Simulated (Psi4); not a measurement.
Pair of molecules, SMILES F with SMILES C (the first has 2 atoms); geometry from B3LYP-D3(BJ)/def2-TZVP.
(charge 0, multiplicity 1):
```xyz
7

F     -0.3093    -0.0240    -0.3173
H     -0.2490    -0.0113     0.6076
C     -0.0413    -0.0322     2.8911
H     -0.2445     0.9842     2.5513
H      0.0362    -0.0256     3.9767
H     -0.8561    -0.6979     2.6042
H      0.9016    -0.3884     2.4751
```

Computed with SAPT0/jun-cc-pV(D+d)Z in Psi4.

Task: Which attractive term is largest, and how does the interaction split up?

Result: electrostatics -1.18, exchange 2.42, induction -1.17, dispersion -0.89, total -0.81 kcal/mol; the largest attraction is electrostatics.
